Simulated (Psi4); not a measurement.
# UM06-L/def2-TZVP (sweep point 7) run of SiH2F (SMILES F[SiH2])

What is the vertical electron affinity of SiH2F at UM06-L/def2-TZVP (sweep point 7)? 

The results are computed with Psi4 1.11.

4 further runs of the same task are left out: 4 set aside as unsound or not needed.

### 1 Starting point

The species is SiH2F (4 atoms), meant as a doublet with charge 0. SMILES: `F[SiH2]`. Geometry: relaxed at GFN2-xTB.

Bond lengths: F1–Si2 1.621 Å, Si2–H3 1.448 Å, Si2–H4 1.448 Å. Angles: F1–Si2–H3 104.7°, F1–Si2–H4 104.7°, H3–Si2–H4 120.2°.

### 2 A single-point energy at UM06-L/def2-TZVP (sweep point 7)

Contents of job.inp:

```
memory 1.6 GB

molecule {
  0 2
  F      1.205590     0.647540    -0.425510
  Si    -0.122150    -0.264920    -0.246870
  H     -1.219930     0.678520    -0.261640
  H      0.136490    -1.061140     0.934020
  symmetry c1
}

set reference uks
set puream true
set scf_type pk
set dft_radial_points 150
set dft_spherical_points 974
set maxiter 150

E, wfn = energy('m06-l/def2-TZVP', return_wfn=True)
```

On the command line:

```
$ psi4 job.inp job.out -n 1
```

job.out:

```text
[...]
  Running in c1 symmetry.
[...]
  Nuclear repulsion =   55.499457272815420
[...]
  Multiplicity = 2
[...]
  Nalpha       = 13
  Nbeta        = 12
[...]
    Number of basis functions: 80
[...]
   @UKS iter   1:  -390.49400966272532   -3.37531e-01   6.01855e-03 DIIS/ADIIS
[...]
   @UKS iter   9:  -390.56419348668231   -1.54255e-08   3.47115e-07 DIIS
[...]
   @S^2 Observed:                7.525326700E-01
[...]
    Orbital Energies [Eh]
    ---------------------
    Alpha Occupied:
       1A    -65.860653     2A    -24.485402     3A     -5.275236
       4A     -3.587021     5A     -3.586401     6A     -3.581742
       7A     -1.161068     8A     -0.523899     9A     -0.415039
      10A     -0.405528    11A     -0.391325    12A     -0.331457
      13A     -0.196322
    Alpha Virtual:
      14A     -0.017605    15A      0.043977    16A      0.058093
      17A      0.154965    18A      0.176282    19A      0.199399
      20A      0.217939    21A      0.221391    22A      0.237843
      23A      0.303474    24A      0.306600    25A      0.398163
[...]
  @UKS Final Energy:  -390.56419348668231
   => Energetics <=
    Nuclear Repulsion Energy =             55.4994572728154196
    One-Electron Energy =                -652.3607074006501989
    Two-Electron Energy =                 238.4729228445420404
    DFT Exchange-Correlation Energy =     -32.1758662033896030
    Empirical Dispersion Energy =           0.0000000000000000
    VV10 Nonlocal Energy =                  0.0000000000000000
    Total Energy =                       -390.5641934866823135
[...]
 Multipole Moments:
 ------------------------------------------------------------------------------------
     Multipole            Electronic (a.u.)      Nuclear  (a.u.)        Total (a.u.)
 ------------------------------------------------------------------------------------
 L = 1.  Multiply by 2.5417464519 to convert [e a0] to [Debye]
 Dipole X            :          2.0553457           -2.5136279           -0.4582822
 Dipole Y            :          0.7868932           -1.0629984           -0.2761051
 Dipole Z            :         -1.1867100            1.3048982            0.1181882
 Magnitude           :                                                    0.5479280
[...]
```

Wall time 31 s (1 thread of AMD EPYC 9R45 (Zen 5), shared host); peak memory 1 GiB.

### 3 The singlet anion at the same level

Contents of input.dat:

```
memory 1600 MB

molecule {
  -1 1
  F      1.205590     0.647540    -0.425510
  Si    -0.122150    -0.264920    -0.246870
  H     -1.219930     0.678520    -0.261640
  H      0.136490    -1.061140     0.934020
  symmetry c1
}

set {
  basis def2-TZVP
  puream true
  scf_type pk
  dft_radial_points 150
  dft_spherical_points 974
}

e_tot, wfn = energy("m06-l", return_wfn=True)
print_variables()
```

On the command line:

```
$ psi4 -n 1 input.dat output.dat
```

output.dat:

```text
[...]
  Running in c1 symmetry.
[...]
  Nuclear repulsion =   55.499457272815420
[...]
  Multiplicity = 1
[...]
  Nalpha       = 13
  Nbeta        = 13
[...]
    Number of basis functions: 80
[...]
   @RKS iter   1:  -390.42086496245008   -2.64386e-01   7.41129e-03 DIIS/ADIIS
[...]
   @RKS iter   9:  -390.57889835266280   -1.00557e-08   1.49900e-07 DIIS
[...]
    Orbital Energies [Eh]
    ---------------------
    Doubly Occupied:
       1A    -65.569888     2A    -24.243603     3A     -4.987866
       4A     -3.300197     5A     -3.295636     6A     -3.293285
       7A     -0.924893     8A     -0.272142     9A     -0.174014
      10A     -0.171030    11A     -0.152003    12A     -0.091554
      13A      0.091354
[...]
  @RKS Final Energy:  -390.57889835266280
   => Energetics <=
    Nuclear Repulsion Energy =             55.4994572728154196
    One-Electron Energy =                -658.8112724308450652
    Two-Electron Energy =                 245.1209143675775977
    DFT Exchange-Correlation Energy =     -32.3879975622107921
    Empirical Dispersion Energy =           0.0000000000000000
    VV10 Nonlocal Energy =                  0.0000000000000000
    Total Energy =                       -390.5788983526628044
[...]
 Multipole Moments:
 ------------------------------------------------------------------------------------
     Multipole            Electronic (a.u.)      Nuclear  (a.u.)        Total (a.u.)
 ------------------------------------------------------------------------------------
 L = 1.  Multiply by 2.5417464519 to convert [e a0] to [Debye]
 Dipole X            :          3.1295561           -2.5136279            0.6159282
 Dipole Y            :          1.7894447           -1.0629984            0.7264463
 Dipole Z            :         -0.9466401            1.3048982            0.3582581
 Magnitude           :                                                    1.0175660
[...]
```

Wall time 19 s (1 thread of AMD EPYC 9R45 (Zen 5), shared host); peak memory 1 GiB.

### 4 Results

At UM06-L/def2-TZVP (sweep point 7):

```
                                                            quantity          value
                                         doublet SiH2F: total energy  -390.56419 Eh
                                        doublet SiH2F: dipole moment         1.39 D
                   doublet SiH2F: HOMO energy (highest over α and β)       -5.34 eV
                    doublet SiH2F: LUMO energy (lowest over α and β)       -3.31 eV
                                                 doublet SiH2F: ⟨S²⟩          0.753
                                         singlet anion: total energy  -390.57890 Eh
                                          singlet anion: HOMO energy        2.49 eV
                                          singlet anion: LUMO energy        5.65 eV
singlet anion: HOMO–LUMO gap (to an unbound level, set by the basis)        3.16 eV
                   vertical electron affinity (to the singlet anion)       0.400 eV
```

**Reading.** At fixed nuclei the extra electron is bound by 0.40 eV (9.2 kcal/mol). The basis has no diffuse functions, so the error can be as large as this value. The HOMO (singlet anion) lies at positive energy, 2.49 eV, as semi-local functionals often give for anions; only total energies tell whether the electron is bound.
